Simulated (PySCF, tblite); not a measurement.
# C₃H₆O: changes of charge, electronic excitations, EPR parameters

Aim: compute the changes of charge, electronic excitations, EPR parameters of C₃H₆O (`C=CCO`).

Computed with tblite 0.8.0 and PySCF 2.14.0 and routines of our own; the level stands in each step. Atoms count from 0.

## (1) The system as given

10 atoms, charge 0, multiplicity 1; geometry from: start built from the parent or by distance geometry.

## (2) Geometry optimisation with GFN2-xTB

Job settings and geometry (Å):

```
{"job": {"kind": "relax", "xc": "GFN2-xTB", "basis": "xTB"}, "charge": 0, "multiplicity": 1}
C      1.274700     0.740400    -0.034200
C      0.580900    -0.396500    -0.213700
C     -0.824100    -0.681100     0.158800
O     -1.527400     0.528100     0.500900
H      2.301400     0.822100    -0.297100
H      0.781300     1.623400     0.397800
H      1.130900    -1.248900    -0.617000
H     -0.887200    -1.369400     0.995200
H     -1.349000    -1.122400    -0.703500
H     -1.463700     1.113700    -0.232300
```

Launch:

```sh
$ OMP_NUM_THREADS=1 python redox_run.py task.json out
```

The driver reads the jobs from task.json and runs them one after another.

The program printed:

```text
step      E/eV     max force
  0    -367.19435    1.905
  1    -367.26588    1.208
  2    -367.28380    0.472
  3    -367.29100    0.279
  4    -367.29618    0.178
  5    -367.30011    0.158
  6    -367.30161    0.141
  7    -367.30439    0.124
  8    -367.30589    0.104
  9    -367.30661    0.057
 10    -367.30680    0.036
 11    -367.30692    0.029
 12    -367.30703    0.031
 13    -367.30709    0.020
 14    -367.30712    0.018
 15    -367.30714    0.018
 16    -367.30717    0.023
 17    -367.30723    0.033
 18    -367.30732    0.036
 19    -367.30743    0.032
 20    -367.30753    0.026
 21    -367.30760    0.020
 22    -367.30765    0.017
 23    -367.30769    0.018
 24    -367.30773    0.015
 25    -367.30775    0.016
 26    -367.30777    0.011
 27    -367.30778    0.010
```

Relaxation path:

| step | energy from step 0 (eV) | largest force (eV/Å) |
| --- | --- | --- |
| 0 | 0.0000 | 1.9054 |
| 1 | -0.0715 | 1.2083 |
| 2 | -0.0894 | 0.4717 |
| 3 | -0.0967 | 0.2793 |
| 4 | -0.1018 | 0.1777 |
| 5 | -0.1058 | 0.1577 |
| 6 | -0.1073 | 0.1411 |
| 7 | -0.1100 | 0.1237 |
| 8 | -0.1115 | 0.1037 |
| 9 | -0.1123 | 0.0574 |
| 10 | -0.1125 | 0.0365 |
| 11 | -0.1126 | 0.0289 |
| 12 | -0.1127 | 0.0312 |
| 13 | -0.1127 | 0.0197 |
| 14 | -0.1128 | 0.0184 |
| 15 | -0.1128 | 0.0179 |
| 16 | -0.1128 | 0.0234 |
| 17 | -0.1129 | 0.0330 |
| 18 | -0.1130 | 0.0361 |
| 19 | -0.1131 | 0.0318 |
| 20 | -0.1132 | 0.0257 |
| 21 | -0.1132 | 0.0198 |
| 22 | -0.1133 | 0.0168 |
| 23 | -0.1133 | 0.0180 |
| 24 | -0.1134 | 0.0147 |
| 25 | -0.1134 | 0.0158 |
| 26 | -0.1134 | 0.0108 |
| 27 | -0.1134 | 0.0100 |

Distances of close pairs at the start and the end, largest changes first:

| bond | before (Å) | after (Å) | change (Å) |
| --- | --- | --- | --- |
| C2–O3 | 1.440 | 1.404 | -0.036 |
| C0–C1 | 1.344 | 1.320 | -0.024 |
| O3–H9 | 0.941 | 0.964 | +0.023 |
| C0–H5 | 1.100 | 1.078 | -0.022 |
| C1–C2 | 1.481 | 1.502 | +0.021 |
| C0–H4 | 1.063 | 1.076 | +0.013 |
| C2–H7 | 1.085 | 1.096 | +0.011 |
| C1–H6 | 1.092 | 1.082 | -0.010 |

The next job starts from the end point, and lists it.

## (3) Vibrational analysis with GFN2-xTB

Job settings and geometry (Å):

```
{"job": {"kind": "ir", "xc": "GFN2-xTB", "basis": "xTB"}, "charge": 0, "multiplicity": 1}
C      1.248764     0.731720    -0.042597
C      0.615745    -0.415257    -0.202452
C     -0.828676    -0.650998     0.134435
O     -1.543520     0.498671     0.508403
H      2.286236     0.850826    -0.301836
H      0.758849     1.596034     0.376160
H      1.121920    -1.283262    -0.602867
H     -0.894404    -1.332787     0.989470
H     -1.315421    -1.148073    -0.722184
H     -1.431727     1.162435    -0.181586
```

The program printed:

```text
mode    cm-1     km/mol
  1     142.2      1.70
  2     269.4      6.70
  3     340.8    145.40
  4     557.5     14.43
  5     587.9      8.31
  6     893.2     12.58
  7     915.3     13.77
  8     958.8      6.03
  9    1005.8     27.67
 10    1023.8     26.18
 11    1122.3     69.86
 12    1162.6      6.85
 13    1278.3      4.11
 14    1300.7     24.05
 15    1341.5     51.44
 16    1409.0      1.61
 17    1456.4      4.34
 18    1716.0     10.94
 19    2828.4     72.06
 20    2943.5     22.82
 21    3062.7     34.90
 22    3100.6     17.04
 23    3131.1     41.05
 24    3540.7      9.37
ZPE 215.857  H(298)-E 231.416  G(298)-E 144.737 kJ/mol  S 290.72 J/(mol K)
```

Which atoms move in the most intense modes:

| cm⁻¹ | km/mol | atoms |
| --- | --- | --- |
| 341 | 145.4 | H9 87 % |
| 1006 | 27.7 | H6 24 %, H5 21 %, H4 16 %, O3 13 % |
| 1024 | 26.2 | H6 42 %, H5 35 % |
| 1122 | 69.9 | H7 35 %, C2 21 %, O3 19 % |
| 1342 | 51.4 | H7 35 %, C2 22 %, H8 18 %, H9 18 % |
| 2828 | 72.1 | H8 92 % |
| 3063 | 34.9 | H6 91 % |
| 3131 | 41.0 | H4 74 %, H5 15 % |

## (4) Relaxing the molecule at PBE0-D3(BJ)/def2-SVP

The job, as its differences from that of step 3:

```diff
@@ -1,2 +1,2 @@
-{"job": {"kind": "ir", "xc": "GFN2-xTB", "basis": "xTB"}, "charge": 0, "multiplicity": 1}
+{"job": {"xc": "PBE0", "basis": "def2-SVP", "d3": "d3bj", "grid": 1, "kind": "geom"}, "charge": 0, "multiplicity": 1}
 C      1.248764     0.731720    -0.042597
```

The program printed:

```text
step   0  E = -192.75132864  max force = 0.016146
step   1  E = -192.75251305  max force = 0.003059
step   2  E = -192.75255635  max force = 0.000751
step   3  E = -192.75256753  max force = 0.000658
step   4  E = -192.75255126  max force = 0.001154
step   5  E = -192.75256351  max force = 0.000702
step   6  E = -192.75257034  max force = 0.000284
optimisation converged
```

Wall time 11 s (1 thread of Arm Neoverse V2, shared host).

Along the way:

| step | energy from step 0 (eV) | largest force component (eV/Å) |
| --- | --- | --- |
| 0 | 0.0000 | 0.8303 |
| 1 | -0.0322 | 0.1573 |
| 2 | -0.0334 | 0.0386 |
| 3 | -0.0337 | 0.0338 |
| 4 | -0.0333 | 0.0593 |
| 5 | -0.0336 | 0.0361 |
| 6 | -0.0338 | 0.0146 |

Distances of close pairs at the start and the end, largest changes first:

| bond | before (Å) | after (Å) | change (Å) |
| --- | --- | --- | --- |
| C0–H4 | 1.076 | 1.093 | +0.017 |
| C0–H5 | 1.078 | 1.094 | +0.016 |
| C1–H6 | 1.082 | 1.097 | +0.016 |
| C0–C1 | 1.320 | 1.333 | +0.013 |
| C2–H7 | 1.096 | 1.105 | +0.010 |
| C2–O3 | 1.404 | 1.396 | -0.009 |
| C2–H8 | 1.104 | 1.111 | +0.007 |
| C1–C2 | 1.502 | 1.499 | -0.002 |

The final coordinates are the input of the step that follows.

| at the end point | value |
| --- | --- |
| point group (found at 0.08 Å tolerance) | C1 |
| rotational constants (GHz, main isotopes) | 16.963, 5.994, 4.618 |
| dipole moment (D) | 1.46 |

## (5) Harmonic vibrations (C₃H₆O): PBE0-D3(BJ)/def2-SVP

Job settings and geometry (Å):

```
{"job": {"xc": "PBE0", "basis": "def2-SVP", "d3": "d3bj", "grid": 2, "kind": "hessian"}, "charge": 0, "multiplicity": 1}
C      1.274736     0.702578     0.079983
C      0.618066    -0.440285    -0.118084
C     -0.859784    -0.607405     0.072391
O     -1.551386     0.580965     0.313248
H      2.353763     0.778834    -0.074068
H      0.745551     1.597909     0.420184
H      1.161380    -1.337558    -0.440229
H     -1.038972    -1.260129     0.945941
H     -1.271127    -1.162913    -0.797416
H     -1.412499     1.156219    -0.447482
```

The program printed:

```text
coarse grid: 8064 points
cycle   1  E = -192.6472861629  dE =  3.397e-01  |g| = 5.943e-01  |ddm| = 3.059e+00
cycle   2  E = -192.5961900081  dE =  5.110e-02  |g| = 7.970e-01  |ddm| = 1.288e+00
cycle   3  E = -192.7172713580  dE = -1.211e-01  |g| = 7.307e-02  |ddm| = 8.130e-01
cycle   4  E = -192.7182797168  dE = -1.008e-03  |g| = 3.332e-02  |ddm| = 9.758e-02
cycle   5  E = -192.7185451809  dE = -2.655e-04  |g| = 1.088e-02  |ddm| = 3.659e-02
cycle   6  E = -192.7185734302  dE = -2.825e-05  |g| = 2.824e-03  |ddm| = 1.156e-02
cycle   7  E = -192.7185755061  dE = -2.076e-06  |g| = 2.122e-04  |ddm| = 2.957e-03
final grid: 77064 points
cycle   8  E = -192.7525370161  dE = -1.923e-05  |g| = 7.013e-03  |ddm| = 2.171e-02
cycle   9  E = -192.7525312421  dE =  5.774e-06  |g| = 8.971e-03  |ddm| = 1.395e-02
cycle  10  E = -192.7525483637  dE = -1.712e-05  |g| = 8.742e-04  |ddm| = 7.893e-03
cycle  11  E = -192.7525485316  dE = -1.679e-07  |g| = 1.495e-04  |ddm| = 8.902e-04
cycle  12  E = -192.7525485349  dE = -3.373e-09  |g| = 9.398e-05  |ddm| = 2.047e-04
cycle  13  E = -192.7525485372  dE = -2.285e-09  |g| = 1.179e-05  |ddm| = 9.336e-05
cycle  14  E = -192.7525485372  dE = -3.348e-11  |g| = 1.554e-06  |ddm| = 1.281e-05
converged SCF energy = -192.7525485372

mode    cm-1
  1     202.9
  2     283.2
  3     350.0
  4     579.7
  5     624.1
  6     913.9
  7     945.8
  8     990.6
  9    1021.3
 10    1042.8
 11    1170.4
 12    1214.7
 13    1298.4
 14    1380.0
 15    1399.6
 16    1420.9
 17    1470.2
 18    1741.9
 19    2985.6
 20    3074.5
 21    3161.5
 22    3176.2
 23    3269.7
 24    3868.2
ZPE 224.814  H(298)-E 239.859  G(298)-E 154.341 kJ/mol  S 286.83 J/(mol K)
```

Wall time 57 s (1 thread of Arm Neoverse V2, shared host); peak memory 1.3 GiB.

Zero-point energy 224.81 kJ/mol (xTB gave 215.86).

## (6) Single point (C₃H₆O): wB97X-D3(BJ)/ma-def2-TZVP

Geometry: PBE0-D3(BJ)/def2-SVP.

The job, as its differences from that of step 5:

```diff
@@ -1,2 +1,2 @@
-{"job": {"xc": "PBE0", "basis": "def2-SVP", "d3": "d3bj", "grid": 2, "kind": "hessian"}, "charge": 0, "multiplicity": 1}
+{"job": {"kind": "sp", "xc": "wB97X", "basis": "ma-def2-TZVP", "d3": "d3bj", "grid": 2}, "charge": 0, "multiplicity": 1}
 C      1.274736     0.702578     0.079983
```

The program printed:

```text
coarse grid: 8064 points
cycle   1  E = -193.2092479871  dE =  4.721e-01  |g| = 5.897e-01  |ddm| = 2.159e+00
cycle   2  E = -193.2147155190  dE = -5.468e-03  |g| = 6.173e-01  |ddm| = 8.951e-01
cycle   3  E = -193.2768227696  dE = -6.211e-02  |g| = 4.321e-02  |ddm| = 3.864e-01
cycle   4  E = -193.2772368394  dE = -4.141e-04  |g| = 1.565e-02  |ddm| = 6.406e-02
cycle   5  E = -193.2773005353  dE = -6.370e-05  |g| = 5.000e-03  |ddm| = 2.253e-02
cycle   6  E = -193.2773072677  dE = -6.732e-06  |g| = 1.201e-03  |ddm| = 6.929e-03
final grid: 77064 points
cycle   7  E = -193.2701027562  dE = -3.641e-05  |g| = 3.783e-03  |ddm| = 3.685e-02
cycle   8  E = -193.2701030718  dE = -3.156e-07  |g| = 3.677e-03  |ddm| = 5.294e-03
cycle   9  E = -193.2701053567  dE = -2.285e-06  |g| = 3.354e-04  |ddm| = 2.069e-03
cycle  10  E = -193.2701053800  dE = -2.328e-08  |g| = 1.429e-04  |ddm| = 5.106e-04
cycle  11  E = -193.2701053851  dE = -5.072e-09  |g| = 2.116e-05  |ddm| = 1.459e-04
converged SCF energy = -193.2701053851
```

Wall time 4.2 s (1 thread of Arm Neoverse V2, shared host); peak memory 0.59 GiB.

## (7) Single point (C3H6O+ (doublet)): wB97X-D3(BJ)/ma-def2-TZVP

Geometry: PBE0-D3(BJ)/def2-SVP, that of another charge or spin state.

The job, as its differences from that of step 6:

```diff
@@ -1,2 +1,2 @@
-{"job": {"kind": "sp", "xc": "wB97X", "basis": "ma-def2-TZVP", "d3": "d3bj", "grid": 2}, "charge": 0, "multiplicity": 1}
+{"job": {"kind": "sp", "xc": "wB97X", "basis": "ma-def2-TZVP", "d3": "d3bj", "grid": 2}, "charge": 1, "multiplicity": 2}
 C      1.274736     0.702578     0.079983
```

The program printed:

```text
final grid: 77064 points
cycle   1  E = -192.8883669136  dE = -2.554e-02  |g| = 1.796e-01  |ddm| = 3.617e-01
cycle   2  E = -192.8957107910  dE = -7.344e-03  |g| = 1.352e-01  |ddm| = 2.239e-01
cycle   3  E = -192.9041762683  dE = -8.465e-03  |g| = 2.358e-02  |ddm| = 9.676e-02
cycle   4  E = -192.9044231327  dE = -2.469e-04  |g| = 7.314e-03  |ddm| = 1.744e-02
cycle   5  E = -192.9045119382  dE = -8.881e-05  |g| = 3.912e-03  |ddm| = 1.285e-02
cycle   6  E = -192.9045502267  dE = -3.829e-05  |g| = 2.388e-03  |ddm| = 7.667e-03
cycle   7  E = -192.9045831616  dE = -3.293e-05  |g| = 1.548e-03  |ddm| = 1.025e-02
cycle   8  E = -192.9045974127  dE = -1.425e-05  |g| = 9.164e-04  |ddm| = 7.365e-03
cycle   9  E = -192.9046050925  dE = -7.680e-06  |g| = 5.420e-04  |ddm| = 6.372e-03
cycle  10  E = -192.9046081378  dE = -3.045e-06  |g| = 3.345e-04  |ddm| = 4.185e-03
cycle  11  E = -192.9046092500  dE = -1.112e-06  |g| = 1.987e-04  |ddm| = 2.660e-03
cycle  12  E = -192.9046097066  dE = -4.566e-07  |g| = 1.096e-04  |ddm| = 1.567e-03
cycle  13  E = -192.9046098329  dE = -1.263e-07  |g| = 5.778e-05  |ddm| = 9.311e-04
cycle  14  E = -192.9046098517  dE = -1.885e-08  |g| = 2.869e-05  |ddm| = 2.942e-04
cycle  15  E = -192.9046098539  dE = -2.179e-09  |g| = 1.687e-05  |ddm| = 6.224e-05
converged SCF energy = -192.9046098539
```

It took 12 s on 1 thread of Arm Neoverse V2, shared host; peak memory 0.65 GiB.

## (8) Geometry optimisation with GFN2-xTB

This step treats C₃H₆O+ (doublet), labelled `[CH2][CH+]CO` (the label fixes atoms and charge, not where charge and spin sit).

Job settings and geometry (Å):

```
{"job": {"kind": "relax", "xc": "GFN2-xTB", "basis": "xTB"}, "charge": 1, "multiplicity": 2}
C      1.291000     0.696500     0.074700
C      0.607300    -0.431600    -0.141100
C     -0.842300    -0.615000     0.075600
O     -1.553900     0.595600     0.292600
H      2.350500     0.775000    -0.062700
H      0.734600     1.596200     0.411400
H      1.161800    -1.331700    -0.451200
H     -1.027500    -1.251100     0.951000
H     -1.262100    -1.169800    -0.798600
H     -1.421900     1.153500    -0.442200
```

The program printed:

```text
step      E/eV     max force
  0    -352.89363    2.936
  1    -353.02155    1.160
  2    -353.05597    0.682
  3    -353.07992    0.517
  4    -353.10235    0.467
  5    -353.11782    0.340
  6    -353.12521    0.385
  7    -353.13914    0.447
  8    -353.15110    0.494
  9    -353.16472    0.379
 10    -353.17429    0.269
 11    -353.18279    0.178
 12    -353.18750    0.153
 13    -353.19017    0.196
 14    -353.19269    0.206
 15    -353.19430    0.322
 16    -353.19713    0.128
 17    -353.19918    0.124
 18    -353.20103    0.140
 19    -353.20356    0.147
 20    -353.20569    0.131
 21    -353.20741    0.128
 22    -353.20874    0.141
 23    -353.21072    0.158
 24    -353.21339    0.172
 25    -353.21581    0.150
 26    -353.21754    0.139
 27    -353.21898    0.099
 28    -353.22002    0.113
 29    -353.22174    0.115
 30    -353.22310    0.106
 31    -353.22406    0.100
 32    -353.22477    0.091
 33    -353.22531    0.065
 34    -353.22562    0.094
 35    -353.22580    0.057
 36    -353.22594    0.034
 37    -353.22608    0.023
 38    -353.22619    0.022
 39    -353.22624    0.021
 40    -353.22627    0.018
 41    -353.22630    0.017
 42    -353.22634    0.018
 43    -353.22638    0.016
 44    -353.22642    0.015
 45    -353.22646    0.015
 46    -353.22649    0.015
 47    -353.22651    0.013
 48    -353.22653    0.012
 49    -353.22656    0.012
 50    -353.22658    0.008
```

Relaxation path: (not every step is listed)

| step | energy from step 0 (eV) | largest force (eV/Å) |
| --- | --- | --- |
| 0 | 0.0000 | 2.9356 |
| 1 | -0.1279 | 1.1595 |
| 2 | -0.1623 | 0.6825 |
| 3 | -0.1863 | 0.5170 |
| 4 | -0.2087 | 0.4670 |
| 5 | -0.2242 | 0.3395 |
| 6 | -0.2316 | 0.3853 |
| 7 | -0.2455 | 0.4471 |
| 8 | -0.2575 | 0.4935 |
| 11 | -0.2892 | 0.1785 |
| 14 | -0.2991 | 0.2062 |
| 17 | -0.3056 | 0.1237 |
| 20 | -0.3121 | 0.1311 |
| 23 | -0.3171 | 0.1580 |
| 26 | -0.3239 | 0.1387 |
| 29 | -0.3281 | 0.1147 |
| 32 | -0.3311 | 0.0911 |
| 35 | -0.3322 | 0.0569 |
| 38 | -0.3326 | 0.0224 |
| 41 | -0.3327 | 0.0175 |
| 44 | -0.3328 | 0.0152 |
| 45 | -0.3328 | 0.0152 |
| 46 | -0.3329 | 0.0146 |
| 47 | -0.3329 | 0.0128 |
| 48 | -0.3329 | 0.0122 |
| 49 | -0.3329 | 0.0124 |
| 50 | -0.3330 | 0.0083 |

Close pairs (by a distance rule), those that changed most:

| bond | before (Å) | after (Å) | change (Å) |
| --- | --- | --- | --- |
| C2–O3 | 1.421 | 1.352 | -0.069 |
| O3–H9 | 0.932 | 0.972 | +0.040 |
| C0–H5 | 1.110 | 1.081 | -0.029 |
| C2–H7 | 1.098 | 1.125 | +0.027 |
| C1–H6 | 1.102 | 1.084 | -0.017 |
| C0–C1 | 1.337 | 1.350 | +0.013 |
| C1–C2 | 1.477 | 1.468 | -0.010 |
| C0–H4 | 1.071 | 1.079 | +0.008 |

The end geometry stands in the next job.

## (9) Vibrational analysis with GFN2-xTB

Job settings and geometry (Å):

```
{"job": {"kind": "ir", "xc": "GFN2-xTB", "basis": "xTB"}, "charge": 1, "multiplicity": 2}
C      1.274662     0.734843     0.016486
C      0.597420    -0.427958    -0.093293
C     -0.857785    -0.603936    -0.022806
O     -1.704127     0.450427    -0.042466
H      2.335910     0.778331    -0.175234
H      0.819919     1.669754     0.313994
H      1.147779    -1.350346    -0.242560
H     -1.067093    -1.226428     0.890024
H     -1.222137    -1.329686    -0.789911
H     -1.287054     1.322523     0.055179
```

The program printed:

```text
mode    cm-1     km/mol
  1     118.6     27.25
  2     209.3    206.96
  3     273.5     18.13
  4     464.3    118.55
  5     585.8     16.23
  6     697.1     61.92
  7     885.0     44.74
  8     910.5     17.80
  9     925.0     27.49
 10    1001.8     10.03
 11    1030.5      6.73
 12    1108.5    281.06
 13    1177.9     74.50
 14    1227.1    126.36
 15    1259.5     30.71
 16    1292.2     44.32
 17    1357.7     49.44
 18    1522.5     60.82
 19    2578.5     87.01
 20    2725.7     75.41
 21    3040.3     16.95
 22    3069.4     22.45
 23    3106.6     43.54
 24    3396.3     68.72
ZPE 203.147  H(298)-E 219.776  G(298)-E 129.298 kJ/mol  S 303.47 J/(mol K)
```

The strongest bands and the atoms that carry them (share of the mass-weighted mode):

| cm⁻¹ | km/mol | atoms |
| --- | --- | --- |
| 209 | 207.0 | H9 68 %, H4 10 % |
| 464 | 118.5 | H4 25 %, H5 19 %, H7 17 %, H8 12 % |
| 1108 | 281.1 | H9 48 %, H8 21 %, O3 13 %, H7 12 % |
| 1178 | 74.5 | H8 28 %, H9 19 %, C2 18 %, H7 16 % |
| 1227 | 126.4 | H8 32 %, H7 23 %, H6 23 % |
| 2578 | 87.0 | H7 80 %, H8 13 % |
| 2726 | 75.4 | H8 80 %, H7 14 % |
| 3396 | 68.7 | H9 94 % |

## (10) Optimising the geometry at PBE0-D3(BJ)/def2-SVP

This step treats C₃H₆O+ (doublet), labelled `[CH2][CH+]CO` (the label fixes atoms and charge, not where charge and spin sit).

The job, as its differences from that of step 9:

```diff
@@ -1,2 +1,2 @@
-{"job": {"kind": "ir", "xc": "GFN2-xTB", "basis": "xTB"}, "charge": 1, "multiplicity": 2}
+{"job": {"xc": "PBE0", "basis": "def2-SVP", "d3": "d3bj", "grid": 1, "kind": "geom"}, "charge": 1, "multiplicity": 2}
 C      1.274662     0.734843     0.016486
```

The program printed:

```text
step   0  E = -192.40121695  max force = 0.026090
step   1  E = -192.40355258  max force = 0.010361
step   2  E = -192.40388063  max force = 0.004405
step   3  E = -192.40404835  max force = 0.002166
step   4  E = -192.40410037  max force = 0.000556
step   5  E = -192.40379083  max force = 0.007472
step   6  E = -192.40414992  max force = 0.003352
step   7  E = -192.40420660  max force = 0.002602
step   8  E = -192.40421922  max force = 0.001650
step   9  E = -192.40424090  max force = 0.001694
step  10  E = -192.40425379  max force = 0.000148
optimisation converged
```

Run time: 29 s. Hardware: 1 thread of Arm Neoverse V2, shared host.

Step by step: (the energy doesn't fall at every step)

| step | energy from step 0 (eV) | largest force component (eV/Å) |
| --- | --- | --- |
| 0 | 0.0000 | 1.3416 |
| 1 | -0.0636 | 0.5328 |
| 2 | -0.0725 | 0.2265 |
| 3 | -0.0770 | 0.1114 |
| 4 | -0.0785 | 0.0286 |
| 5 | -0.0700 | 0.3842 |
| 6 | -0.0798 | 0.1724 |
| 7 | -0.0814 | 0.1338 |
| 8 | -0.0817 | 0.0848 |
| 9 | -0.0823 | 0.0871 |
| 10 | -0.0826 | 0.0076 |

Close pairs (by a distance rule), those that changed most:

| bond | before (Å) | after (Å) | change (Å) |
| --- | --- | --- | --- |
| C0–C1 | 1.350 | 1.385 | +0.035 |
| C2–H7 | 1.125 | 1.147 | +0.022 |
| C1–C2 | 1.468 | 1.449 | -0.019 |
| C0–H4 | 1.079 | 1.095 | +0.015 |
| C0–H5 | 1.081 | 1.095 | +0.014 |
| C1–H6 | 1.084 | 1.097 | +0.013 |
| C2–O3 | 1.352 | 1.347 | -0.005 |
| O3–H9 | 0.972 | 0.969 | -0.003 |

The end geometry stands in the next job.

| at the end point | value |
| --- | --- |
| point group (found at 0.08 Å tolerance) | C1 |
| rotational constants (GHz, main isotopes) | 18.294, 5.538, 4.369 |
| ⟨S²⟩ | 0.761 |

## (11) Harmonic vibrations (C3H6O+ (doublet), [CH2][CH+]CO): PBE0-D3(BJ)/def2-SVP

Job settings and geometry (Å):

```
{"job": {"xc": "PBE0", "basis": "def2-SVP", "d3": "d3bj", "grid": 2, "kind": "hessian"}, "charge": 1, "multiplicity": 2}
C      1.332151     0.694221     0.028970
C      0.560370    -0.443453    -0.137015
C     -0.887001    -0.511219    -0.143119
O     -1.699573     0.547783     0.036802
H      2.423410     0.635891    -0.032743
H      0.894933     1.686053     0.187458
H      1.063003    -1.409359    -0.270918
H     -1.085143    -1.309112     0.656539
H     -1.253697    -1.120814    -1.005841
H     -1.321252     1.252430     0.583732
```

The program printed:

```text
coarse grid: 8064 points
cycle   1  E = -192.3045982385  dE =  7.052e-01  |g| = 3.978e-01  |ddm| = 2.157e+00
cycle   2  E = -191.9688384772  dE =  3.358e-01  |g| = 9.277e-01  |ddm| = 1.131e+00
cycle   3  E = -192.3622716456  dE = -3.934e-01  |g| = 1.273e-01  |ddm| = 9.444e-01
cycle   4  E = -192.3700838803  dE = -7.812e-03  |g| = 5.590e-02  |ddm| = 1.835e-01
cycle   5  E = -192.3717392171  dE = -1.655e-03  |g| = 1.026e-02  |ddm| = 5.929e-02
cycle   6  E = -192.3718313026  dE = -9.209e-05  |g| = 5.424e-03  |ddm| = 1.709e-02
cycle   7  E = -192.3718560818  dE = -2.478e-05  |g| = 3.269e-03  |ddm| = 8.624e-03
cycle   8  E = -192.3718669506  dE = -1.087e-05  |g| = 1.327e-03  |ddm| = 6.263e-03
cycle   9  E = -192.3718686377  dE = -1.687e-06  |g| = 4.488e-04  |ddm| = 3.026e-03
final grid: 77064 points
cycle  10  E = -192.4042666911  dE = -8.715e-06  |g| = 6.511e-03  |ddm| = 1.367e-02
cycle  11  E = -192.4041944797  dE =  7.221e-05  |g| = 1.429e-02  |ddm| = 1.820e-02
cycle  12  E = -192.4042861617  dE = -9.168e-05  |g| = 1.240e-03  |ddm| = 1.320e-02
cycle  13  E = -192.4042869376  dE = -7.759e-07  |g| = 1.841e-04  |ddm| = 1.247e-03
cycle  14  E = -192.4042869539  dE = -1.626e-08  |g| = 1.024e-04  |ddm| = 2.142e-04
cycle  15  E = -192.4042869589  dE = -5.047e-09  |g| = 7.369e-05  |ddm| = 1.460e-04
cycle  16  E = -192.4042869623  dE = -3.324e-09  |g| = 3.132e-05  |ddm| = 1.199e-04
cycle  17  E = -192.4042869630  dE = -6.985e-10  |g| = 8.848e-06  |ddm| = 6.841e-05
cycle  18  E = -192.4042869630  dE = -5.883e-11  |g| = 1.722e-06  |ddm| = 1.979e-05
converged SCF energy = -192.4042869630

mode    cm-1
  1      76.7
  2     195.7
  3     281.9
  4     396.5
  5     604.1
  6     628.8
  7     882.8
  8     935.5
  9    1007.2
 10    1028.1
 11    1095.0
 12    1135.1
 13    1169.0
 14    1272.9
 15    1306.7
 16    1390.7
 17    1469.5
 18    1563.5
 19    2645.1
 20    2954.0
 21    3169.2
 22    3203.6
 23    3288.3
 24    3810.9
ZPE 212.402  H(298)-E 229.371  G(298)-E 138.094 kJ/mol  S 306.15 J/(mol K)
```

Wall time 2 min (1 thread of Arm Neoverse V2, shared host); peak memory 1.5 GiB.

Zero-point energy 212.40 kJ/mol (xTB gave 203.15).

(Part 1 of 2 ends here.)
